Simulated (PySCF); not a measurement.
C4H5O2 (charge -1).
Z-matrix (Å and degrees, PBE0-D3(BJ)/def2-SVP geometry), rows numbered from 1:
```
C 
C   1  1.4973
C   2  1.3428  1  125.70
C   3  1.5409  2  129.15  1    -0.57
O   4  1.2462  3  113.34  2  -175.32
O   4  1.2521  3  117.86  2     4.77
H   1  1.1063  2  111.24  3   119.32
H   1  1.1021  2  107.67  3    -1.57
H   1  1.1063  2  111.23  3  -122.36
H   2  1.1024  1  116.44  3  -179.73
H   3  1.0979  2  118.08  1  -179.68
```

A calculation gives these core lines: C 1s: 285.36 (area 1), 285.92 (area 1), 286.34 (area 1), 287.85 (area 1) eV; O 1s: 530.57 eV.

Method used: delta-SCF UKS SCAN, pcX-2 on the ionised atom, pcseg-1 elsewhere, spin-free X2C in PySCF 2.14.0. Isolated species at its PBE0-D3(BJ)/def2-SVP geometry, gas phase.

Which carbon gives which C 1s line?

285.36 eV: C3 (alkene CH carbon); 285.92 eV: C2 (alkene CH carbon); 286.34 eV: C1 (allylic carbon); 287.85 eV: C4 (carboxylate carbon). Lowest listed C 1s: C3, bonded to C (double bond), C and H. Highest, 2.49 eV above it: C4, bonded to 2 O and C. The widest gap between neighbouring values is 1.51 eV, between 286.34 and 287.85 eV. Summing the Pauling electronegativity differences to the bonded atoms, each weighted by its formal bond order, gives -0.35 for the lowest site and +2.67 for the highest; no listed site has a larger sum than the highest. The smallest sum, -1.05, belongs to C1, 0.98 eV above the lowest.

Bonded neighbours of each site: C1: C and 3 H; C2: C (double bond), C and H; C3: C (double bond), C and H; C4: 2 O and C; O5/O6: C.

Give the binding energy of C 1s of C4 in hartree and in kJ/mol.

287.85 eV = 10.5783 Eh = 27773 kJ/mol.

One atom of each set of topologically equivalent atoms was ionised and stands for the set; in this conformer not all members are related by symmetry, and their own values weren't computed. The species carries charge -1, so core ionisation leaves a neutral species. The basis sets have no added diffuse functions.

Timing: the PySCF run behind this (11 atoms in its input) took 46 s on one thread (processor not recorded).
